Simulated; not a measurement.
A nudged elastic band was laid between two geometries of CH4BCl + H2 (9 atoms, charge 0, multiplicity 1).

The calculation used RKS PBE-D4/def2-SVP.

```yaml
movable_images: 5
climbing_image: yes
spring: 5.0 eV/Å²
optimiser: quadratic models (default)
start_path: through a guess of the saddle point
force_threshold: 0.03 eV/Å
iteration_limit: 60
end_points: relaxed
```

Initial state:

```xyz
9
Properties=species:S:1:pos:R:3
B -0.220 0.549 0.211
Cl -0.269 0.449 1.975
H 0.850 0.870 -0.267
C -1.473 0.239 -0.662
H -2.386 -0.032 -0.099
H -1.690 1.116 -1.313
H -1.224 -0.582 -1.371
H 0.587 -2.890 0.324
H 0.467 -2.389 0.896
```

Final state:

```xyz
9
Properties=species:S:1:pos:R:3
B 0.015 -0.417 -0.309
Cl -0.061 -0.142 2.422
H 0.996 0.288 -0.452
C -1.413 0.018 -0.759
H -2.247 -0.566 -0.324
H -1.610 1.103 -0.650
H -1.424 -0.185 -1.859
H 0.232 -1.595 -0.009
H 0.155 -1.176 1.635
```

Q: Which bonds break or form, and what moves?

A: Bonds broken: B1–Cl2, H8–H9. Bonds formed: B1–H8, Cl2–H9. CH4BCl + H2 becomes CH5B + ClH.

Q: What energy profile does the band end with?

A: The run converged. The highest image is number 5 of 0 to 6, 0.92 eV above the first end and 0.06 eV above the last; the last end lies 0.86 eV above the first. A vibrational analysis at the climbing image gives one clearly imaginary mode, 332i cm⁻¹: a first-order saddle point. The orbitals stay closed-shell, which can raise the energy where a bond breaks towards radicals; this wasn't checked here.

```json
{"image": "0", "path coordinate (Å)": "0.00", "energy (eV)": "0.00", "B1–Cl2 (Å)": "1.77", "H8–H9 (Å)": "0.77", "B1–H8 (Å)": "3.53"}
{"image": "1", "path coordinate (Å)": "0.60", "energy (eV)": "0.01", "B1–Cl2 (Å)": "1.77", "H8–H9 (Å)": "0.77", "B1–H8 (Å)": "3.10"}
{"image": "2", "path coordinate (Å)": "1.20", "energy (eV)": "0.04", "B1–Cl2 (Å)": "1.77", "H8–H9 (Å)": "0.77", "B1–H8 (Å)": "2.62"}
{"image": "3", "path coordinate (Å)": "1.80", "energy (eV)": "0.18", "B1–Cl2 (Å)": "1.79", "H8–H9 (Å)": "0.77", "B1–H8 (Å)": "2.07"}
{"image": "4", "path coordinate (Å)": "2.41", "energy (eV)": "0.50", "B1–Cl2 (Å)": "1.90", "H8–H9 (Å)": "0.84", "B1–H8 (Å)": "1.52"}
{"image": "5", "path coordinate (Å)": "3.01", "energy (eV)": "0.92", "B1–Cl2 (Å)": "2.26", "H8–H9 (Å)": "1.21", "B1–H8 (Å)": "1.28"}
{"image": "6", "path coordinate (Å)": "3.61", "energy (eV)": "0.86", "B1–Cl2 (Å)": "2.75", "H8–H9 (Å)": "1.70", "B1–H8 (Å)": "1.23"}
```

Q: What is the geometry of the highest image?

A: 
```xyz
9
Properties=species:S:1:pos:R:3
B 0.009 -0.326 -0.084
Cl -0.136 -0.133 2.160
H 1.033 0.284 -0.304
C -1.400 0.004 -0.693
H -2.234 -0.584 -0.264
H -1.643 1.082 -0.608
H -1.358 -0.227 -1.782
H 0.256 -1.573 0.067
H 0.117 -1.197 1.204
```

Q: What are the harmonic wavenumbers there?

A: 332i, 192, 214, 523, 620, 723, 761, 923, 976, 1002, 1125, 1274, 1277, 1376, 1394, 1627, 2225, 2595, 2963, 3045, 3079 cm⁻¹.

The run took 67 s on 1 thread of Intel(R) Xeon(R) 6975P-C (Granite Rapids) (shared host), peak memory 0.16 GiB.
